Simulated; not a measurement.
## What each rung costs, and what it gives

The pair of CO (SMILES [C-]#[O+], atoms 1–2) and CS2 (SMILES S=C=S, atoms 3–5), both closed shells, in one local arrangement (a lower one may exist), relaxed at PBE0-D4/def2-TZVP:

C1  (-0.326, 0.480, -2.223)
O2  (0.240, -0.481, -2.081)
S3  (0.815, -1.330, 1.527)
C4  (0.029, 0.000, 1.439)
S5  (-0.758, 1.330, 1.338)
(Å)

Interaction energies are counterpoise-corrected; the time is that of the whole pair.

Program: an electronic-structure code. Basis: as named in each row. Cores are frozen in the correlated methods. B3LYP uses VWN-RPA correlation. Extrapolation: Hartree–Fock as exp(−7.88 √X), correlation as X^−2.97.

Times are rough, for one single point on 4 threads of a shared host (Intel Xeon Platinum 8488C).

The estimate by CCSD(T) at an estimated basis limit (MP2 extrapolated from triple and quadruple zeta, plus CCSD(T) − MP2 in triple zeta) is -0.94 kcal/mol.

```json
{"method": "HF", "basis": "STO-3G", "time (s)": "under 1", "interaction energy (kcal/mol)": "0.47", "method less estimate": "1.41"}
{"method": "PBE-D4", "basis": "STO-3G", "time (s)": "under 1", "interaction energy (kcal/mol)": "-1.06", "method less estimate": "-0.12"}
{"method": "SPW92", "basis": "def2-SVP", "time (s)": "under 1", "interaction energy (kcal/mol)": "-1.19", "method less estimate": "-0.25"}
{"method": "PBE-D4", "basis": "def2-SVP", "time (s)": "under 1", "interaction energy (kcal/mol)": "-1.11", "method less estimate": "-0.17"}
{"method": "B3LYP-D4", "basis": "6-31G", "time (s)": "under 1", "interaction energy (kcal/mol)": "-0.91", "method less estimate": "0.03"}
{"method": "PBE0-D4", "basis": "def2-SVP", "time (s)": "under 1", "interaction energy (kcal/mol)": "-1.01", "method less estimate": "-0.07"}
{"method": "CCSD(T)", "basis": "def2-SVP", "time (s)": "under 1", "interaction energy (kcal/mol)": "0.02", "method less estimate": "0.96"}
{"method": "PBE-D4", "basis": "def2-TZVPPD", "time (s)": "under 1", "interaction energy (kcal/mol)": "-1.29", "method less estimate": "-0.35"}
{"method": "revPBE-D4", "basis": "def2-TZVPPD", "time (s)": "1", "interaction energy (kcal/mol)": "-1.20", "method less estimate": "-0.26"}
{"method": "BLYP-D4", "basis": "def2-TZVPPD", "time (s)": "1", "interaction energy (kcal/mol)": "-1.08", "method less estimate": "-0.15"}
{"method": "wB97M-V", "basis": "def2-SVP", "time (s)": "1", "interaction energy (kcal/mol)": "-0.77", "method less estimate": "0.17"}
{"method": "PBE0-D4", "basis": "def2-TZVPPD", "time (s)": "2", "interaction energy (kcal/mol)": "-1.12", "method less estimate": "-0.19"}
{"method": "B3LYP-D4", "basis": "def2-TZVPPD", "time (s)": "2", "interaction energy (kcal/mol)": "-1.11", "method less estimate": "-0.17"}
{"method": "HSE06-D4", "basis": "def2-TZVPPD", "time (s)": "2", "interaction energy (kcal/mol)": "-1.12", "method less estimate": "-0.18"}
{"method": "r2SCAN-D4", "basis": "def2-TZVPPD", "time (s)": "2", "interaction energy (kcal/mol)": "-0.90", "method less estimate": "0.04"}
{"method": "B2PLYP", "basis": "def2-TZVPPD", "time (s)": "3", "interaction energy (kcal/mol)": "-0.12", "method less estimate": "0.82"}
{"method": "B97M-V", "basis": "def2-TZVPPD", "time (s)": "3", "interaction energy (kcal/mol)": "-0.89", "method less estimate": "0.05"}
{"method": "wB97X-V", "basis": "def2-TZVPPD", "time (s)": "3", "interaction energy (kcal/mol)": "-0.91", "method less estimate": "0.03"}
{"method": "wB97M-V", "basis": "def2-TZVPPD", "time (s)": "4", "interaction energy (kcal/mol)": "-0.86", "method less estimate": "0.07"}
{"method": "MP2", "basis": "def2-QZVPPD", "time (s)": "8", "interaction energy (kcal/mol)": "-1.13", "method less estimate": "-0.19"}
{"method": "CCSD(T)", "basis": "def2-TZVPPD", "time (s)": "30", "interaction energy (kcal/mol)": "-0.71", "method less estimate": "0.23"}
```

No T1 diagnostic of these runs exceeds 0.021.
